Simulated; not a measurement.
Strength of the C–O bond: HOCN → OH + CN

Species: HOCN (cyanic acid) `N#CO`, singlet; OH, doublet; CN, doublet. 

Shapes, held fixed at every level: PBE0-D4/def2-TZVP. Programs: an electronic-structure code. The zero-point and thermal change to 298 K, harmonic and unscaled (PBE0-D4/def2-TZVP), is -15.6 kJ/mol.

```json
{"level": "SPW92/def2-TZVPP", "kind": "LDA", "ΔH(298 K) (kJ/mol)": "+620.4", "core time (sum over the molecules)": "5 s"}
{"level": "PBE-D4/def2-TZVPP", "kind": "GGA", "ΔH(298 K) (kJ/mol)": "+519.7", "core time (sum over the molecules)": "7.6 s"}
{"level": "B3LYP-D4/def2-TZVPP", "kind": "global hybrid", "ΔH(298 K) (kJ/mol)": "+499.9", "core time (sum over the molecules)": "7.5 s"}
{"level": "BHLYP-D4/def2-TZVPP", "kind": "global hybrid", "ΔH(298 K) (kJ/mol)": "+489.0", "core time (sum over the molecules)": "6.3 s"}
{"level": "PBE0-D4/def2-TZVPP", "kind": "global hybrid", "ΔH(298 K) (kJ/mol)": "+515.6", "core time (sum over the molecules)": "7.4 s"}
{"level": "wB97X-V/def2-TZVPP", "kind": "range-separated hybrid", "ΔH(298 K) (kJ/mol)": "+519.2", "core time (sum over the molecules)": "24 s"}
{"level": "B2PLYP/def2-TZVPP", "kind": "double hybrid", "ΔH(298 K) (kJ/mol)": "+498.7", "core time (sum over the molecules)": "8.8 s"}
```

B2PLYP/def2-TZVPP gives ΔH(298 K) = +498.7 kJ/mol; the levels span +489.0 to +620.4. The median of the levels is +515.6. No measured value is set beside it here. Spin contamination: CN (⟨S²⟩ up to 1.11). Open shells run unrestricted unless RO is named. Core time is wall time times threads, on shared x86 and Arm servers, and rough.

Timing: 24 timed runs behind this (inputs of 2 to 4 atoms) needed 0.31 to 22 s of wall time each (median 1.1 s), on 2 threads of AMD EPYC 7R13 (where recorded). For example: PBE0-D4/def2-TZVPP single point (3 runs), 0.41 to 2.6 s each; BHLYP-D4/def2-TZVPP single point (3 runs), 0.45 to 1.6 s each; PBE-D4/def2-TZVPP single point (3 runs), 0.61 to 2 s each; PBE0-D4/def2-TZVP vibrational analysis (3 runs), 2.7 to 22 s each. This isn't a like-for-like benchmark. Some hosts were shared, and the program was a development build.
